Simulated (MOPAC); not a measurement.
**AlO (oxoaluminum) at PM6-DH+**

What is the vertical ionisation energy of AlO (oxoaluminum) at PM6-DH+? 

The calculation is run with MOPAC 23.2.5.

11 further runs of the same task are left out: 1 that didn't finish, 10 set aside as unsound or not needed.

### 1 The molecule

The species is AlO (2 atoms), meant as a doublet with charge 0. SMILES: `[O]=[Al]`. Geometry: optimised at PM6-DH+.

Bond lengths: O1–Al2 1.534 Å.

### 2 The harmonic vibrations at PM6-DH+

File alo.mop:

```
PM6-DH+ DOUBLET FORCE THERMO UHF AUX(PRECISION=9) THREADS=1
job AlO

O      0.004047 1     0.007580 1     0.024277 1
Al    -0.000466 1     0.011696 1     1.558486 1
```

On the command line:

```
$ mopac alo.mop
```

alo.out (excerpt; [...] marks lines left out):

```text
MOPAC v23.2.5
PM6-DH+ CALCULATION RESULTS
[...]
           Empirical Formula: O Al  =     2 atoms
      MOLECULAR POINT GROUP   :   C*v
[...]
          *                 WARNING                   *
          *                                           *
[...]
          *              END OF WARNING               *
          *                                           *
[...]
 DIPOLE           X         Y         Z       TOTAL
 POINT-CHG.     3.898     0.000     0.000     3.898
 HYBRID         0.071     0.000     0.000     0.071
 SUM            3.969     0.000     0.000     3.969
          GRADIENT NORM =   0.01685
[...]
          ZERO POINT ENERGY       1.873 KCAL/MOL
[...]
 FREQUENCY          1310.33         O 1 -- Al2        +100.0% (100.0%)    100.0%
[...]
   TEMP. (K)   PARTITION FUNCTION   H.O.F.    ENTHALPY  HEAT CAPACITY ENTROPY
                                   KCAL/MOL   CAL/MOLE    CAL/K/MOL  CAL/K/MOL
 298.00  VIB.     0.1002D+01                     6.7121     0.1428     0.0261
         ROT.     0.2905D+03                   592.1869     1.9872    13.2576
         INT.     0.2910D+03                   598.8990     2.1300    13.2837
         TRA.     0.2724D+27                  1480.4672     4.9680    37.1987
         TOT.                        6.351    2079.3662     7.0980    50.4824
 200.00  VIB.     0.1000D+01                     0.3019     0.0142     0.0017
         ROT.     0.1949D+03                   397.4409     1.9872    12.4652
[...]
           FORCE CONSTANT IN CARTESIAN COORDINATES (Millidynes/A)
    ATOM   CHEMICAL       X               Y               Z
   NUMBER   SYMBOL  FORCE CONSTANT  FORCE CONSTANT  FORCE CONSTANT
      1       O       10.160338        0.003012        0.003012
      2      Al       10.160338        0.003012        0.003012
[...]
 * JOB ENDED NORMALLY *
[...]
```

It took 0.06 s on 1 thread of Arm Neoverse N1, shared host.

### 3 The singlet cation: a single-point energy at PM6-DH+

File calc.mop:

```
CHARGE=1 1SCF DISP PM6-DH+ AUX(PRECISION=9) THREADS=1
AlO

O      0.004047 1     0.007580 1     0.024277 1
Al    -0.000466 1     0.011696 1     1.558486 1
```

On the command line:

```
$ mopac calc.mop
```

calc.out (excerpt; [...] marks lines left out):

```text
MOPAC v23.2.5
PM6-DH+ CALCULATION RESULTS
[...]
           Empirical Formula: O Al  =     2 atoms
      MOLECULAR POINT GROUP   :   C*v
[...]
          *                 WARNING                   *
          *                                           *
[...]
          *              END OF WARNING               *
          *                                           *
[...]
     SCF FIELD WAS ACHIEVED
[...]
                              SUM =        229.78114 KCAL/MOL = FINAL HEAT OF FORMATION
          TOTAL ENERGY            =       -331.25473 EV
          ELECTRONIC ENERGY       =       -457.55266 EV
          CORE-CORE REPULSION     =        126.29794 EV
          COSMO AREA              =         78.39 SQUARE ANGSTROMS
          COSMO VOLUME            =         64.17 CUBIC ANGSTROMS
          IONIZATION POTENTIAL    =         17.214170 EV
          HOMO LUMO ENERGIES (EV) =        -17.214 -9.499
          NO. OF FILLED LEVELS    =          4
          MOLECULAR WEIGHT        =         42.9809         POINT GROUP:  C*v
[...]
                             CARTESIAN COORDINATES
   1    O        0.004047000     0.007580000     0.024277000
   2   Al       -0.000466000     0.011696000     1.558486000
           Empirical Formula: O Al  =     2 atoms
      MOLECULAR POINT GROUP   :   C*v
[...]
              NET ATOMIC CHARGES AND DIPOLE CONTRIBUTIONS
  ATOM NO.   TYPE          CHARGE      No. of ELECS.   s-Pop       p-Pop       d-Pop
    1          O          -0.378189        6.3782     1.86292     4.51527
    2         Al           1.378189        1.6218     0.77841     0.80346     0.03994
 DIPOLE           X         Y         Z       TOTAL
 POINT-CHG.    -0.016     0.015     5.530     5.530
 HYBRID        -0.007     0.006     2.239     2.239
 SUM           -0.023     0.021     7.769     7.769
[...]
 * JOB ENDED NORMALLY *
[...]
```

Wall time 0.04 s (1 thread of Arm Neoverse N1, shared host).

### 4 Outcome

At PM6-DH+:

| quantity | value |
| --- | --- |
| run 2, PM6-DH+: heat of formation | 6.4 kcal/mol |
| run 2, PM6-DH+: harmonic wavenumber | 1310 cm⁻¹ |
| run 2, PM6-DH+: zero-point energy | 7.8 kJ/mol |
| singlet cation: total energy | -12.17339 Eh |
| singlet cation: HOMO energy | -17.21 eV |
| singlet cation: LUMO energy | -9.50 eV |
| singlet cation: HOMO–LUMO gap | 7.71 eV |
| singlet cation: heat of formation | 229.8 kcal/mol |
| vertical ionisation energy (to the singlet cation) | 9.689 eV |

In words: Removing an electron at fixed nuclei costs 9.69 eV (223 kcal/mol). Only the singlet of the ionised species was computed; a triplet could lie lower. The one mode (run 2, PM6-DH+) is real, so the shape is a minimum at this level.
